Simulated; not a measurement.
A first try at a ranking of conformers of C5H9N, SMILES CC#CCCN, using the Python package of the program (0.2.0).

The cells in order, each with its output:

**Cell 1**
```python
import dft as az
from rdkit import Chem
from rdkit.Chem import AllChem
```

**Cell 2**
```python
rd = Chem.AddHs(Chem.MolFromSmiles("CC#CCCN"))
ids = list(AllChem.EmbedMultipleConfs(rd, numConfs=20, randomSeed=895, pruneRmsThresh=0.4))
field = [energy for _, energy in AllChem.MMFFOptimizeMoleculeConfs(rd)]
distinct = {round(e, 2): i for i, e in zip(ids, field)}
chosen = sorted(distinct.items())[:4]
found = []
for force_field, index in chosen:
    geometry = az.Crystal.molecule()
    for atom, xyz in zip(rd.GetAtoms(), rd.GetConformer(index).GetPositions()):
        geometry = geometry.atom(atom.GetSymbol(), xyz.round(5).tolist())
    setup = (
        geometry.calculation()
        .basis(gaussian="cc-pVDZ")
        .functional("pbe0", dispersion="d4")
    )
    found.append(setup.run(threads=1, backend="cpu").report["free_energy"])
print("conformer   MMFF (kcal/mol)   this level (kJ/mol)")
for (force_field, index), e in zip(chosen, found):
    print(f"{index:9d} {force_field - chosen[0][0]:17.2f} {96.485332 * (e - min(found)):17.3f}")
```
Output:
```text
Traceback (most recent call last):
  File "<cell 2>", line 16, in <module>
    found.append(setup.run(threads=1, backend="cpu").report["free_energy"])
                 ~~~~~~~~~~~~~~~~~~~~~~~~~~~~~~~~~~~~~~~~~~^^^^^^^^^^^^^^^
KeyError: 'free_energy'
```

What is wrong, and how is it mended?

The fault: the report has no such key (the free energy stands under free_energy_ev). The correction:

```diff
--- before
+++ after
@@
     )
-    found.append(setup.run(threads=1, backend="cpu").report["free_energy"])
+    found.append(setup.run(threads=1, backend="cpu").report["free_energy_ev"])
 print("conformer   MMFF (kcal/mol)   this level (kJ/mol)")
```

Notebook, run cell by cell (the value of a cell's last expression is shown):

(earlier cells as before)

In [2]:
```python
rd = Chem.AddHs(Chem.MolFromSmiles("CC#CCCN"))
ids = list(AllChem.EmbedMultipleConfs(rd, numConfs=20, randomSeed=895, pruneRmsThresh=0.4))
field = [energy for _, energy in AllChem.MMFFOptimizeMoleculeConfs(rd)]
distinct = {round(e, 2): i for i, e in zip(ids, field)}
chosen = sorted(distinct.items())[:4]
found = []
for force_field, index in chosen:
    geometry = az.Crystal.molecule()
    for atom, xyz in zip(rd.GetAtoms(), rd.GetConformer(index).GetPositions()):
        geometry = geometry.atom(atom.GetSymbol(), xyz.round(5).tolist())
    setup = (
        geometry.calculation()
        .basis(gaussian="cc-pVDZ")
        .functional("pbe0", dispersion="d4")
    )
    found.append(setup.run(threads=1, backend="cpu").report["free_energy_ev"])
print("conformer   MMFF (kcal/mol)   this level (kJ/mol)")
for (force_field, index), e in zip(chosen, found):
    print(f"{index:9d} {force_field - chosen[0][0]:17.2f} {96.485332 * (e - min(found)):17.3f}")
```
```text
conformer   MMFF (kcal/mol)   this level (kJ/mol)
        2              0.00             0.000
        1              2.09            13.043
```

The conformers keep their force-field geometries. Hardware and time: 9.4 s on 1 thread of Arm Neoverse V1 (shared host), peak memory 0.38 GiB.
